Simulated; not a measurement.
**How the smallest direct gap on the k points sampled of chalcopyrite AgInS2 moves with the method**

No measured value is used here.

```tsv
level (code)	value (eV)
HSE06	[?]
PBE0	2.02
r²SCAN0	2.28
```

Task: Complete the blanks.

Result: 
- HSE06, value (eV): 1.39

Computed values are for a static lattice. Spin–orbit coupling is included only where a level's name says +SOC; with heavier elements it mostly lowers gaps and can invert bands.  Values are at the PBEsol cell. Cutoffs differ between the levels. The program's density-functional and Hartree–Fock values are scalar-relativistic unless marked +SOC, with PAW data made under PBE.
